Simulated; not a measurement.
Reaction: C2H5N (SMILES C1CN1) → C2H4N (SMILES [CH]1CN1, doublet) + H (doublet) (the C-H bond breaks)
Each species at its own B3LYP-D3(BJ)/def2-TZVP minimum.

Quantity: bond dissociation energy (enthalpy at 298 K, B3LYP-D3(BJ) rigid-rotor harmonic-oscillator terms), in kcal/mol. Open shells are spin-unrestricted; no spin-orbit coupling. CBS(X,Y): correlation extrapolated as X^-3, Hartree-Fock from the larger set. A bracket is a step between two methods taken in the basis named. Functionals run without relativity, which enters their misses. Double hybrids freeze cores in their MP2 part. '+ core + X2C': CCSD(T) terms for core correlation (cc-pwCVTZ) and scalar relativity (cc-pVTZ-DK). Where a partner has so few electrons that a lower coupled-cluster level is exact, that level stands in.

CCSD(T)/CBS(cc-pVTZ,cc-pVQZ) + [CCSDT(Q) - CCSD(T)]/cc-pVDZ + core + X2C gives 105.1 kcal/mol.

Q: How far off this value is PBE/def2-TZVPD, in which direction, and which of these levels come nearer: r2SCAN/def2-TZVPD, B3LYP/def2-TZVPD, PBE0/def2-TZVPD, wB97M-V/def2-TZVPD, B2PLYP/def2-TZVPD, CCSD(T)/CBS(cc-pVTZ,cc-pVQZ) + core + X2C?

A: PBE gives 98.9 kcal/mol, 6.2 kcal/mol below it. Differences of the others: r2SCAN/def2-TZVPD -6.2; B3LYP/def2-TZVPD -3.8; PBE0/def2-TZVPD -5.1; wB97M-V/def2-TZVPD -1.0; B2PLYP/def2-TZVPD -3.4; CCSD(T)/CBS(cc-pVTZ,cc-pVQZ) + core + X2C 0.2 kcal/mol. Nearer than PBE: B3LYP/def2-TZVPD, PBE0/def2-TZVPD, wB97M-V/def2-TZVPD, B2PLYP/def2-TZVPD, CCSD(T)/CBS(cc-pVTZ,cc-pVQZ) + core + X2C.
